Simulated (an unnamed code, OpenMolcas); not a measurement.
Computed against measured: dipole moment

8 molecules of light elements (H to F); the dipole moment in D, computed less measured. Shapes, held fixed at every level: PBE0-D4/def2-TZVP. No vibrational averaging. Dipoles are compared by magnitude; molecules under 1 D, whose direction can flip, are left out. Programs: unnamed code, OpenMolcas 26.06. Measured values: NIST CCCBDB.

Levels: A = HF/STO-3G; B = PBE-D4/def2-TZVPP; C = B3LYP/6-31G* (Cartesian functions); D = B3LYP-D4/def2-TZVPP.

| molecule | measured | A | B | C | D |
| --- | --- | --- | --- | --- | --- |
| H2CO (formaldehyde) | 2.33 | -0.83 | -0.21 | -0.19 | -0.02 |
| C2HF3 (trifluoroethylene) | 1.40 | -0.57 | -0.31 | -0.29 | -0.17 |
| CH4O (methanol) | 1.70 | -0.22 | -0.14 | -0.03 | -0.06 |
| C2H4F2 (1,1-difluoroethane) | 2.27 | -0.77 | -0.22 | -0.34 | -0.07 |
| C2H5F (SMILES CCF) | 1.96 | -0.73 | -0.21 | -0.26 | -0.09 |
| C3H3NO (oxazole) | 1.50 | +0.08 | +0.06 | +0.05 | +0.06 |
| C2H7N (dimethylamine) | 1.03 | +0.16 | -0.16 | -0.04 | -0.10 |
| C4H5N (pyrrole) | 1.84 | +0.08 | +0.09 | +0.10 | +0.07 |

**Question.** Which level does best on this set, which worst, and which err to one side?

**Answer.** 
| level | kind | mean error | mean absolute error | worst case |
| --- | --- | --- | --- | --- |
| HF/STO-3G | Hartree–Fock | -0.350 | 0.430 | H2CO |
| PBE-D4/def2-TZVPP | GGA | -0.138 | 0.175 | C2HF3 |
| B3LYP/6-31G* (Cartesian functions) | global hybrid | -0.125 | 0.163 | C2H4F2 |
| B3LYP-D4/def2-TZVPP | global hybrid | -0.048 | 0.080 | C2HF3 |

On this set B3LYP-D4/def2-TZVPP has the smallest mean absolute error and HF/STO-3G the largest. HF/STO-3G is too low in 5 of 8; PBE-D4/def2-TZVPP is too low in 6 of 8; B3LYP/6-31G* (Cartesian functions) is too low in 6 of 8; B3LYP-D4/def2-TZVPP is too low in 6 of 8. The levels differ in basis as well as in method. The tabulated values of C2HF3, C4H5N are in doubt (older tables, estimates, or at odds with other calculations) and kept here. Over the 6 molecules whose values aren't doubted the mean absolute errors are A 0.465; B 0.167; C 0.152; D 0.067. The set is small.

Cost: timed runs behind this, on various AMD EPYC, Arm Neoverse and Intel Xeon processors (where recorded). Among them: PBE-D4/def2-TZVPP single point in the unnamed code (8 runs, 4 to 10 atoms), 0.4 to 2.7 s each on 2 threads; B3LYP-D4/def2-TZVPP single point in the unnamed code (8 runs, 4 to 10 atoms), 0.5 to 3.8 s each on 2 threads; PBE0-D4/def2-TZVP vibrational analysis in the unnamed code (8 runs, 4 to 10 atoms), 4 s to 1.9 min each on 2 threads. Each time covers all that its run computed. Some hosts were shared, so the times are rough. The unnamed code was a development build.
